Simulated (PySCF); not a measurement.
**Assigning NMR signals**

Atom-mapped SMILES (the numbers label the heavy atoms): `[CH3:1][C@@:2]1([C:3]#[N:4])[CH2:5][O:6]1`. Each H is labelled by its parent atom. Ha(C5) is pro-R; Hb(C5) is pro-S.

[PySCF 2.14: NMR shieldings at KT2/pcSseg-2/GIAO; structure optimised with PBE0-D3(BJ)/def2-SVP; couplings computed with B3LYP/pcJ-1 (spin–dipole term only in couplings to heteroatoms); averaged over atoms made equivalent by symmetry, fast rotation or ring inversion; gas phase; single conformer; relativity neglected]

Scale: TMS for 13C and 1H (reference shieldings calculated alike).

(1) Assign these signals to the numbered atoms. 13C{1H} NMR (computed): δ 116.5, 55.6, 44.9, 23.1.

(2) Assign these signals to the numbered atoms. 1H NMR (400 MHz, computed): δ 2.97 (d, J = 6.7 Hz, 1H), 2.50 (d, J = 6.7 Hz, 1H), 1.45 (s, 3H).

## Answers

(1) 
| δ (ppm) | atoms | environment | reason |
| --- | --- | --- | --- |
| 116.5 | C3 | nitrile carbon | this is the usual window of a C≡N carbon, which has no attached hydrogen |
| 55.6 | C5 | epoxide ring carbon | deshielded by the electronegative neighbour |
| 44.9 | C2 | epoxide ring carbon | – |
| 23.1 | C1 | methyl carbon | aliphatic region, no heteroatom directly attached |

(2) 
```tsv
δ (ppm)	atoms	environment	reason
2.97	Hb(C5)	hydrogen on an epoxide ring carbon	its carbon carries O, hence the downfield position
2.50	Ha(C5)	hydrogen on an epoxide ring carbon	–
1.45	H(C1)	hydrogen on a methyl carbon	–
```

Multiplet labels drop couplings under 1 Hz and merge nearly equal ones. Shifts are as computed. Against solution values, carbons near 30 ppm lie about +3 ppm off and those near 130 ppm about -1 ppm. Of 1211 compounds with measured shifts, 218 miss one by over three times the rms of a fit or turn the order of signals round; such compounds aren't used in these exercises.

Wall-clock times with 11 atoms in the input: B3LYP/pcJ-1 indirect spin-spin coupling, 21 s; KT2/pcSseg-2 NMR shielding, 47 s. They ran on one thread (processor not recorded). This isn't a like-for-like benchmark.
